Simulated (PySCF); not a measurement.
# Static response to an electric field

C3H3NO.
SMILES with atom numbers: `[cH:1]1[cH:2][n:3][o:4][cH:5]1` (hydrogens: H6 on C1; H7 on C2; H8 on C5)

Geometry (GFN2-xTB, Å), atoms numbered from 1 in this order:
```
atom  x, y, z in Å
C1     0.0149    0.7791    0.0018
C2     1.0848   -0.1453    0.0361
N3     0.6394   -1.3692    0.0127
O4    -0.7073   -1.3038   -0.0373
C5    -1.0849   -0.0243   -0.0435
H6     0.0612    1.8470    0.0094
H7     2.1374    0.0471    0.0769
H8    -2.1364    0.1787   -0.0807
```

Level: CAM-B3LYP/def2-SVPD (PySCF), static field, nuclei fixed, core orbitals frozen in the response. The polarisability tensor in these axes (au):

```
x   49.69 -0.27  0.78
y   -0.27 45.62  0.09
z    0.78  0.09 28.66
```

Q: Give the principal values, the mean and the anisotropy Δα = √{½[(α1 − α2)² + (α2 − α3)² + (α1 − α3)²]}.

A: Principal values 28.63, 45.60 and 49.73 au; mean 41.32 au = 6.12 Å³ = 6.81 × 10⁻⁴⁰ C²·m²/J; Δα = 19.37 au (47 % of the mean).

Q: What is the dipole moment, and where does it point?

A: (-0.57, 3.01, 0.00) D, 3.06 D in size, pointing from the negative to the positive side. Measured along this direction, the outermost atoms are N3 at the negative end and H6 at the positive end.

Q: What molar refraction does this α imply?

A: Lorentz–Lorenz: R = (4π/3)N_A α = 2.5225 cm³/(mol·Å³) × 6.12 Å³ = 15.4 cm³/mol, in the limit of long wavelengths.

Q: Rayleigh depolarisation ratio (linearly polarised light, static tensor)?

A: ρ = 3Δα²/(45ᾱ² + 4Δα²) = 1125.7/(76837 + 1500.9) = 0.0144.

Q: Directions of the eigenvectors, and the extent of the frame along each?

A: Largest value along (1.00, -0.06, 0.04), where the nuclei span 4.28 Å; middle along (0.06, 1.00, 0.01), 3.19 Å; least along (-0.04, -0.01, 1.00), 0.00 Å. The response follows the extents in order.

Q: Form Σ f/ω² (atomic units) for the 8 lowest TDDFT singlets, given as eV and f, and set it beside the mean polarisability, which is this sum over all singlets: 6.48, 0.0054; 6.66, 0.1224; 7.36, 0.0268; 7.60, 0.0232; 8.35, 0.0035; 8.58, 0.0185; 8.63, 0.0014; 8.71, 0.3314.

A: They add up to 6.27 au, 15.2 % of the 41.32 au; the largest single term is 3.23 au, from the state at 8.71 eV. Terms in order: 0.10, 2.04, 0.37, 0.30, 0.04, 0.19, 0.01, 3.23 au. Higher excitations give the rest. The strengths listed sum to 0.533.

Geometry: GFN2-xTB; no solvent, vibrations or thermal averaging.

Run time: the TDDFT CAM-B3LYP/def2-SVPD run behind this (8 atoms in its input) took 10 s on one thread (processor not recorded).
